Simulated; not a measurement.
# Molecular dynamics of H4OSi

input.yaml

```yaml
crystal:
  periodic: [false, false, false]
  atoms:
    - { symbol: Si, position_ang: [0.158262, 0.044737, -0.317585] }
    - { symbol: O, position_ang: [0.701261, 0.155045, 1.434263] }
    - { symbol: H, position_ang: [0.51187, -0.550888, 2.036983] }
    - { symbol: H, position_ang: [1.534086, -0.046492, 0.536283] }
    - { symbol: H, position_ang: [-0.709775, 1.225964, -0.531756] }
    - { symbol: H, position_ang: [-0.775204, -1.109765, -0.33959] }
basis:
  gaussian: { orbitals: def2-TZVP }
hamiltonian:
  xc: hf
md:
  timestep: 0.5
  n_steps: 200
  ensemble: nve
  temperature: 100.0
  initial_velocities: maxwell_boltzmann
  seed: 3664
```

Launched with:

```bash
$ dft run input.yaml --threads 2 --pin off --max-ram 3072MiB --backend cpu --events-out ev --progress --plain --runs-dir out
```

It starts at the highest image of a converged band. Of that band: Beside the main top the profile has a ripple of under 15 meV (maxima at images 1, 5), which may be a very shallow well or noise. Neighbouring images differ by up to 2.2 eV, so the band resolves the path poorly. A vibrational analysis at the climbing image gives one clearly imaginary mode, 2115i cm⁻¹: a first-order saddle point.

Output, in part (one step line in 4, the closing report, with atoms numbered from 0):

```
md step     0: t =     0.00 fs  T =   100.0 K  F+E_penalty+E_count = -9960.67410112 eV  E_kin = 0.051704 eV  conserved = -9960.62239712 eV  (34 SCF iters)
md step     4: t =     2.00 fs  T =    84.3 K  F+E_penalty+E_count = -9960.66588172 eV  E_kin = 0.043607 eV  conserved = -9960.62227499 eV  (33 SCF iters)
md step     8: t =     4.00 fs  T =    73.6 K  F+E_penalty+E_count = -9960.66028424 eV  E_kin = 0.038048 eV  conserved = -9960.62223587 eV  (33 SCF iters)
md step    12: t =     6.00 fs  T =   114.9 K  F+E_penalty+E_count = -9960.68128239 eV  E_kin = 0.059423 eV  conserved = -9960.62185986 eV  (32 SCF iters)
md step    16: t =     8.00 fs  T =   385.5 K  F+E_penalty+E_count = -9960.82076815 eV  E_kin = 0.199338 eV  conserved = -9960.62143029 eV  (32 SCF iters)
md step    20: t =    10.00 fs  T =  1023.7 K  F+E_penalty+E_count = -9961.15327551 eV  E_kin = 0.529295 eV  conserved = -9960.62398025 eV  (55 SCF iters)
md step    24: t =    12.00 fs  T =  1502.5 K  F+E_penalty+E_count = -9961.39808171 eV  E_kin = 0.776876 eV  conserved = -9960.62120601 eV  (32 SCF iters)
md step    28: t =    14.00 fs  T =  2077.4 K  F+E_penalty+E_count = -9961.70056390 eV  E_kin = 1.074083 eV  conserved = -9960.62648087 eV  (32 SCF iters)
md step    32: t =    16.00 fs  T =  1901.6 K  F+E_penalty+E_count = -9961.60456044 eV  E_kin = 0.983196 eV  conserved = -9960.62136463 eV  (31 SCF iters)
md step    36: t =    18.00 fs  T =  2506.9 K  F+E_penalty+E_count = -9961.92081718 eV  E_kin = 1.296166 eV  conserved = -9960.62465136 eV  (31 SCF iters)
md step    40: t =    20.00 fs  T =  2709.8 K  F+E_penalty+E_count = -9962.02393867 eV  E_kin = 1.401075 eV  conserved = -9960.62286410 eV  (29 SCF iters)
md step    44: t =    22.00 fs  T =  2815.2 K  F+E_penalty+E_count = -9962.08252923 eV  E_kin = 1.455567 eV  conserved = -9960.62696266 eV  (29 SCF iters)
md step    48: t =    24.00 fs  T =  2288.5 K  F+E_penalty+E_count = -9961.80499537 eV  E_kin = 1.183236 eV  conserved = -9960.62175904 eV  (29 SCF iters)
md step    52: t =    26.00 fs  T =  2232.7 K  F+E_penalty+E_count = -9961.77750254 eV  E_kin = 1.154370 eV  conserved = -9960.62313265 eV  (29 SCF iters)
md step    56: t =    28.00 fs  T =  2201.2 K  F+E_penalty+E_count = -9961.76186126 eV  E_kin = 1.138090 eV  conserved = -9960.62377160 eV  (31 SCF iters)
md step    60: t =    30.00 fs  T =  2118.7 K  F+E_penalty+E_count = -9961.72144462 eV  E_kin = 1.095453 eV  conserved = -9960.62599116 eV  (31 SCF iters)
md step    64: t =    32.00 fs  T =  1734.9 K  F+E_penalty+E_count = -9961.51907537 eV  E_kin = 0.897029 eV  conserved = -9960.62204622 eV  (31 SCF iters)
md step    68: t =    34.00 fs  T =  1773.8 K  F+E_penalty+E_count = -9961.53945140 eV  E_kin = 0.917122 eV  conserved = -9960.62232920 eV  (30 SCF iters)
md step    72: t =    36.00 fs  T =  2125.0 K  F+E_penalty+E_count = -9961.72490997 eV  E_kin = 1.098704 eV  conserved = -9960.62620558 eV  (30 SCF iters)
md step    76: t =    38.00 fs  T =  2153.2 K  F+E_penalty+E_count = -9961.73775415 eV  E_kin = 1.113267 eV  conserved = -9960.62448754 eV  (32 SCF iters)
md step    80: t =    40.00 fs  T =  1995.1 K  F+E_penalty+E_count = -9961.65519367 eV  E_kin = 1.031525 eV  conserved = -9960.62366855 eV  (32 SCF iters)
md step    84: t =    42.00 fs  T =  1651.4 K  F+E_penalty+E_count = -9961.47516441 eV  E_kin = 0.853847 eV  conserved = -9960.62131722 eV  (32 SCF iters)
md step    88: t =    44.00 fs  T =  1879.8 K  F+E_penalty+E_count = -9961.59888500 eV  E_kin = 0.971937 eV  conserved = -9960.62694776 eV  (31 SCF iters)
md step    92: t =    46.00 fs  T =  1724.0 K  F+E_penalty+E_count = -9961.51346188 eV  E_kin = 0.891399 eV  conserved = -9960.62206327 eV  (56 SCF iters)
md step    96: t =    48.00 fs  T =  1866.0 K  F+E_penalty+E_count = -9961.58899412 eV  E_kin = 0.964814 eV  conserved = -9960.62418028 eV  (31 SCF iters)
md step   100: t =    50.00 fs  T =  1652.4 K  F+E_penalty+E_count = -9961.47574560 eV  E_kin = 0.854375 eV  conserved = -9960.62137044 eV  (32 SCF iters)
md step   104: t =    52.00 fs  T =  1949.4 K  F+E_penalty+E_count = -9961.63541522 eV  E_kin = 1.007907 eV  conserved = -9960.62750841 eV  (31 SCF iters)
md step   108: t =    54.00 fs  T =  1583.8 K  F+E_penalty+E_count = -9961.43914734 eV  E_kin = 0.818874 eV  conserved = -9960.62027326 eV  (31 SCF iters)
md step   112: t =    56.00 fs  T =  1775.1 K  F+E_penalty+E_count = -9961.54270878 eV  E_kin = 0.917823 eV  conserved = -9960.62488577 eV  (31 SCF iters)
md step   116: t =    58.00 fs  T =  1515.5 K  F+E_penalty+E_count = -9961.40444426 eV  E_kin = 0.783551 eV  conserved = -9960.62089356 eV  (30 SCF iters)
md step   120: t =    60.00 fs  T =  1921.0 K  F+E_penalty+E_count = -9961.62056297 eV  E_kin = 0.993221 eV  conserved = -9960.62734181 eV  (29 SCF iters)
md step   124: t =    62.00 fs  T =  1720.1 K  F+E_penalty+E_count = -9961.50936334 eV  E_kin = 0.889359 eV  conserved = -9960.62000467 eV  (30 SCF iters)
md step   128: t =    64.00 fs  T =  2063.4 K  F+E_penalty+E_count = -9961.69230859 eV  E_kin = 1.066861 eV  conserved = -9960.62544779 eV  (30 SCF iters)
md step   132: t =    66.00 fs  T =  1756.2 K  F+E_penalty+E_count = -9961.52939546 eV  E_kin = 0.908014 eV  conserved = -9960.62138119 eV  (32 SCF iters)
md step   136: t =    68.00 fs  T =  1956.6 K  F+E_penalty+E_count = -9961.63854994 eV  E_kin = 1.011642 eV  conserved = -9960.62690782 eV  (32 SCF iters)
md step   140: t =    70.00 fs  T =  1539.7 K  F+E_penalty+E_count = -9961.41583394 eV  E_kin = 0.796087 eV  conserved = -9960.61974731 eV  (32 SCF iters)
md step   144: t =    72.00 fs  T =  1768.2 K  F+E_penalty+E_count = -9961.53940272 eV  E_kin = 0.914214 eV  conserved = -9960.62518905 eV  (30 SCF iters)
md step   148: t =    74.00 fs  T =  1557.7 K  F+E_penalty+E_count = -9961.42656679 eV  E_kin = 0.805375 eV  conserved = -9960.62119149 eV  (31 SCF iters)
md step   152: t =    76.00 fs  T =  1959.2 K  F+E_penalty+E_count = -9961.63941322 eV  E_kin = 1.013005 eV  conserved = -9960.62640815 eV  (29 SCF iters)
md step   156: t =    78.00 fs  T =  1782.5 K  F+E_penalty+E_count = -9961.54158601 eV  E_kin = 0.921635 eV  conserved = -9960.61995065 eV  (31 SCF iters)
md step   160: t =    80.00 fs  T =  2066.5 K  F+E_penalty+E_count = -9961.69429850 eV  E_kin = 1.068476 eV  conserved = -9960.62582200 eV  (32 SCF iters)
md step   164: t =    82.00 fs  T =  1715.5 K  F+E_penalty+E_count = -9961.50855709 eV  E_kin = 0.886985 eV  conserved = -9960.62157222 eV  (32 SCF iters)
md step   168: t =    84.00 fs  T =  1857.4 K  F+E_penalty+E_count = -9961.58611009 eV  E_kin = 0.960353 eV  conserved = -9960.62575695 eV  (32 SCF iters)
md step   172: t =    86.00 fs  T =  1583.9 K  F+E_penalty+E_count = -9961.43927622 eV  E_kin = 0.818933 eV  conserved = -9960.62034350 eV  (31 SCF iters)
md step   176: t =    88.00 fs  T =  1799.3 K  F+E_penalty+E_count = -9961.55543180 eV  E_kin = 0.930328 eV  conserved = -9960.62510338 eV  (31 SCF iters)
md step   180: t =    90.00 fs  T =  1614.7 K  F+E_penalty+E_count = -9961.45662256 eV  E_kin = 0.834852 eV  conserved = -9960.62177054 eV  (31 SCF iters)
md step   184: t =    92.00 fs  T =  1909.7 K  F+E_penalty+E_count = -9961.61268676 eV  E_kin = 0.987411 eV  conserved = -9960.62527571 eV  (32 SCF iters)
md step   188: t =    94.00 fs  T =  1820.6 K  F+E_penalty+E_count = -9961.56220049 eV  E_kin = 0.941314 eV  conserved = -9960.62088674 eV  (31 SCF iters)
md step   192: t =    96.00 fs  T =  2019.2 K  F+E_penalty+E_count = -9961.66969391 eV  E_kin = 1.044002 eV  conserved = -9960.62569189 eV  (31 SCF iters)
md step   196: t =    98.00 fs  T =  1654.9 K  F+E_penalty+E_count = -9961.47773674 eV  E_kin = 0.855655 eV  conserved = -9960.62208154 eV  (32 SCF iters)
md step   200: t =   100.00 fs  T =  1683.6 K  F+E_penalty+E_count = -9961.49516405 eV  E_kin = 0.870480 eV  conserved = -9960.62468451 eV  (52 SCF iters)
Total energy: -9961.49516405 eV, -366.0781951350 hartree
Atom 0 at    -0.166094     0.031676    -1.228874 Å, force     0.573597     0.328284     0.009332 eV/Å
Atom 1 at     1.221276     0.109484     2.873653 Å, force     1.497556    -0.057235     0.857535 eV/Å
Atom 2 at     2.055525     0.032242     3.399972 Å, force    -2.022472     0.684314    -1.539760 eV/Å
Atom 3 at     1.167244     0.937379     2.398344 Å, force     0.528888    -0.636399     0.669387 eV/Å
Atom 4 at    -0.642700     0.579159     0.136763 Å, force    -0.370838    -0.574541    -0.621805 eV/Å
Atom 5 at    -1.235552    -0.942915    -1.688761 Å, force    -0.206731     0.255577     0.625312 eV/Å
Dipole moment:     0.193262     0.239614     0.080742 e Å
```

All steps were run. The conserved energy stayed within 0.85 meV per atom of its start (net change -0.38 meV per atom), so the integration is sound. The system heated up, since it started high on the potential surface and ran downhill. A run of 0.1 ps of so small a system gives no equilibrium averages. The orbitals stay closed-shell, which can raise the energy where a bond breaks towards radicals; this wasn't checked here.

The step under study would form O2–H4 and break Si1–O2, Si1–H4. These pairs go: O2–H4 1.24 → 0.96 Å, Si1–O2 1.84 → 4.33 Å, Si1–H4 1.62 → 3.97 Å. In the last frame they stand as after the step (other bonds may differ from the relaxed reactants and products). It ends as H2O + H2Si. Pairs count as bonded within 1.25 times the sum of covalent radii (0.12 Å more for H–H).

Last frame:

```xyz
6
Properties=species:S:1:pos:R:3
Si -0.166 0.032 -1.229
O 1.221 0.110 2.874
H 2.055 0.032 3.400
H 1.167 0.937 2.398
H -0.643 0.579 0.137
H -1.236 -0.943 -1.689
```

The run took 61 s on 2 threads of Arm Neoverse V1 (shared host), peak memory 0.13 GiB.
